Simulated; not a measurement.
# Nudged elastic band run: C2H6FNOS

input.yaml

```yaml
crystal:
  periodic: [false, false, false]
  atoms:
    - { symbol: "N", position_ang: [-1.45522, -0.44278, 0.893662] }
    - { symbol: C, position_ang: [-0.462799, 0.277592, 0.267288] }
    - { symbol: O, position_ang: [-1.002725, 0.895946, -0.850188] }
    - { symbol: F, position_ang: [0.07862, 1.365477, 1.13061] }
    - { symbol: C, position_ang: [0.775279, -0.538761, -0.029392] }
    - { symbol: S, position_ang: [2.025175, 0.590396, -0.868171] }
    - { symbol: H, position_ang: [-2.399294, -0.066248, 0.83724] }
    - { symbol: H, position_ang: [-1.216357, -1.019646, 1.694714] }
    - { symbol: H, position_ang: [-0.265018, 1.416147, -1.278911] }
    - { symbol: H, position_ang: [1.222595, -0.921147, 0.902702] }
    - { symbol: H, position_ang: [0.519682, -1.372346, -0.702378] }
    - { symbol: H, position_ang: [2.257062, -0.23973, -1.963276] }
basis:
  gaussian: { orbitals: "6-31G" }
hamiltonian:
  xc: lda
neb:
  order_check: false
  images: 6
  f_tol: 0.05
  max_iterations: 60
  initial_path: idpp
  climbing: false
  final_atoms:
    - { symbol: "N", position_ang: [-1.45607953, -0.44248132, 0.89284362] }
    - { symbol: C, position_ang: [-0.46315956, 0.2774551, 0.26729642] }
    - { symbol: O, position_ang: [-1.00114459, 0.89787531, -0.85018126] }
    - { symbol: F, position_ang: [0.07939049, 1.3649321, 1.13155551] }
    - { symbol: C, position_ang: [0.7754358, -0.53888021, -0.02815732] }
    - { symbol: S, position_ang: [2.02624982, 0.58796203, -0.86887302] }
    - { symbol: H, position_ang: [-1.2174034, -1.02325045, 1.69138293] }
    - { symbol: H, position_ang: [-2.40039927, -0.06607499, 0.83825792] }
    - { symbol: H, position_ang: [-0.2618051, 1.41741732, -1.27770474] }
    - { symbol: H, position_ang: [1.22282398, -0.91799476, 0.90524057] }
    - { symbol: H, position_ang: [0.52089502, -1.37448443, -0.69904025] }
    - { symbol: H, position_ang: [2.25219634, -0.23757569, -1.96872039] }
```

Run as:

```bash
$ dft run input.yaml --threads 1 --pin off --max-ram 2048MiB --backend cpu --events-out ev --progress --plain --runs-dir out
```

Output, in part (warnings, iteration lines, the closing report on the highest movable image, with atoms numbered from 0):

```
NEB end point (image 0): max|allowed force component| = 1.070e-2 eV/Å (the criterion of neb.relax_end_points is 1.000e-2)
NEB end point (image 7): max|allowed force component| = 1.181e-2 eV/Å (the criterion of neb.relax_end_points is 1.000e-2)
NEB iter   1: max|band force component| = 1.981e0 eV/Å  barrier→ = 0.4456 eV  barrier← = 0.4456 eV  Δτ_max = 0.1411 Å  (216 SCF iters)
NEB iter   2: max|band force component| = 9.870e-1 eV/Å  barrier→ = 0.2674 eV  barrier← = 0.2674 eV  Δτ_max = 0.1331 Å  (163 SCF iters)
NEB iter   3: max|band force component| = 3.278e-1 eV/Å  barrier→ = 0.1973 eV  barrier← = 0.1973 eV  Δτ_max = 0.1014 Å  (163 SCF iters)
NEB iter   4: max|band force component| = 1.651e-1 eV/Å  barrier→ = 0.1814 eV  barrier← = 0.1814 eV  Δτ_max = 0.1023 Å  (161 SCF iters)
NEB iter   5: max|band force component| = 2.504e-1 eV/Å  barrier→ = 0.1779 eV  barrier← = 0.1778 eV  Δτ_max = 0.0284 Å  (162 SCF iters)
NEB iter   6: max|band force component| = 1.115e-1 eV/Å  barrier→ = 0.1728 eV  barrier← = 0.1728 eV  Δτ_max = 0.0244 Å  (165 SCF iters)
NEB iter   7: max|band force component| = 4.715e-2 eV/Å  barrier→ = 0.1725 eV  barrier← = 0.1725 eV  Δτ_max = 0.0000 Å  (335 SCF iters)
Total energy: -19156.01557255 eV, -703.9705878776 hartree
Atom 0 at    -1.355796    -0.464879     1.042623 Å, force    -0.031715    -0.048221     0.026503 eV/Å
Atom 1 at    -0.357766     0.292827     0.406228 Å, force    -0.004726    -0.000506     0.019335 eV/Å
Atom 2 at    -0.901124     1.135664    -0.560621 Å, force     0.000256     0.009778     0.007066 eV/Å
Atom 3 at     0.260178     1.083099     1.444184 Å, force    -0.013928    -0.022858    -0.043493 eV/Å
Atom 4 at     0.754821    -0.577354    -0.142388 Å, force     0.024928     0.024892     0.027360 eV/Å
Atom 5 at     2.014842     0.492794    -1.056487 Å, force     0.003363    -0.014905    -0.020015 eV/Å
Atom 6 at    -2.104725    -0.815476     0.447125 Å, force    -0.001472     0.027536    -0.012306 eV/Å
Atom 7 at    -1.634427    -0.123784     1.961650 Å, force     0.016264     0.001562    -0.000369 eV/Å
Atom 8 at    -0.143577     1.522939    -1.092428 Å, force     0.005836     0.004737    -0.013574 eV/Å
Atom 9 at     1.256649    -1.087789     0.692689 Å, force    -0.003574    -0.002269     0.004623 eV/Å
Atom 10 at     0.339956    -1.323647    -0.840060 Å, force    -0.004564     0.008023     0.012949 eV/Å
Atom 11 at     1.947970    -0.189494    -2.268616 Å, force     0.009331     0.012230    -0.008078 eV/Å
Dipole moment:    -0.229317    -0.499628    -0.324233 e Å
```

The run converged. No image climbed, so the highest image needn't sit at the top of the path. Limits of this set-up: no polarisation functions.

Final band (atoms are numbered from 1 in the order of the input):

| image | path coordinate (Å) | energy (eV) | dihedral H7–N1–C2–F4 (°) |
| --- | --- | --- | --- |
| 0 | 0.00 | 0.000 | 85 |
| 1 | 0.56 | 0.043 | 107 |
| 2 | 1.12 | 0.128 | 133 |
| 3 | 1.69 | 0.173 | 158 |
| 4 | 2.25 | 0.170 | -176 |
| 5 | 2.81 | 0.141 | -143 |
| 6 | 3.37 | 0.052 | -101 |
| 7 | 3.94 | 0.000 | -67 |

Time of the run: 2.2 min on 1 thread of Arm Neoverse V2 (shared host), peak memory 0.13 GiB.
